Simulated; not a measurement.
in.yaml

```yaml
crystal:
  periodic: [false, false, false]
  atoms:
    - {symbol: O, position_ang: [0.000000, -1.021029, -0.856742]}
    - {symbol: Ge, position_ang: [0.000000, 0.072866, 0.811694]}
    - {symbol: Si, position_ang: [0.000000, 0.393187, -1.611297]}
basis:
  gaussian: {orbitals: STO-3G}
total_charge: 1
magnetization: {spin_polarized: false, initial_magnetization: 3}
hamiltonian: {xc: {name: PBE0}}
correlation: {method: bccd, electrons: valence}
```

```sh
$ dft run in.yaml --threads 1 --pin off --events-out ev --progress --plain --max-ram 2393MiB
```

The program prints:

```
342 factors; integrals over basis functions are off by at most 2.8e-5 eV
mean field evaluation 1: about -65619.0551 eV, gradient 7.2e1 eV
mean field evaluation 2: about -65619.0695 eV, gradient 7.2e1 eV
mean field evaluation 4: about -65639.5280 eV, gradient 4.0e1 eV
mean field evaluation 8: about -65649.0420 eV, gradient 1.0e1 eV
mean field evaluation 16: about -65650.2164 eV, gradient 8.4e-2 eV
mean field evaluation 32: about -65649.8792 eV, gradient 2.8e0 eV
mean field evaluation 64: about -65625.6876 eV, gradient 4.3e1 eV
mean field evaluation 96: about -65637.0791 eV, gradient 9.4e0 eV
mean field -65650.21661031 eV, -2412.6009611140 hartree, gradient 9.3e-6 eV, S^2 3.750000; 8 other end points of the search recorded, 0 dependent functions left out
mean field evaluation 128: about -65603.5954 eV, gradient 2.1e0 eV
mean field evaluation 160: about -65603.1361 eV, gradient 7.5e-1 eV
mean field evaluation 192: about -65604.4544 eV, gradient 1.7e0 eV
15 core orbitals not correlated: weight in the atoms' cores, before any rotation towards them, 1.000 or more for the frozen orbitals, at most 0.000 for the correlated occupied ones
reference -65602.68264966 eV, -2410.8541202798 hartree; 13, 10 occupied and 4, 7 virtual orbitals, 342 factors
second order -4.01344804 eV of doubles, -0.84865595 eV of singles
cycle   1  -4.30742766 eV  change    5.2e-1 eV  update   2.0e-1
cycle   2  -4.92399354 eV  change   -6.2e-1 eV  update   1.3e-1
cycle   3  -5.09491596 eV  change   -1.7e-1 eV  update   5.0e-2
cycle   4  -5.10887670 eV  change   -1.4e-2 eV  update   2.2e-2
cycle   5  -5.10231837 eV  change    6.6e-3 eV  update   1.0e-2
cycle   6  -5.09378389 eV  change    8.5e-3 eV  update   3.7e-3
cycle   7  -5.09067750 eV  change    3.1e-3 eV  update   1.9e-3
cycle   8  -5.09109790 eV  change   -4.2e-4 eV  update   1.0e-3
cycle   9  -5.09099491 eV  change    1.0e-4 eV  update   5.8e-4
cycle  10  -5.09064382 eV  change    3.5e-4 eV  update   3.1e-4
cycle  11  -5.09066214 eV  change   -1.8e-5 eV  update   1.5e-4
cycle  12  -5.09061289 eV  change    4.9e-5 eV  update   9.0e-5
cycle  13  -5.09056841 eV  change    4.4e-5 eV  update   4.9e-5
cycle  14  -5.09058522 eV  change   -1.7e-5 eV  update   3.1e-5
cycle  15  -5.09056152 eV  change    2.4e-5 eV  update   1.8e-5
Total energy: -65607.77321118 eV, -2411.0411949651 hartree
```

The singles that turn the determinant into the Brueckner one have T1 = 0.064.

Ran on 1 thread of Arm Neoverse V1, shared host: 6.5 s wall, 0.1 GiB peak host memory.
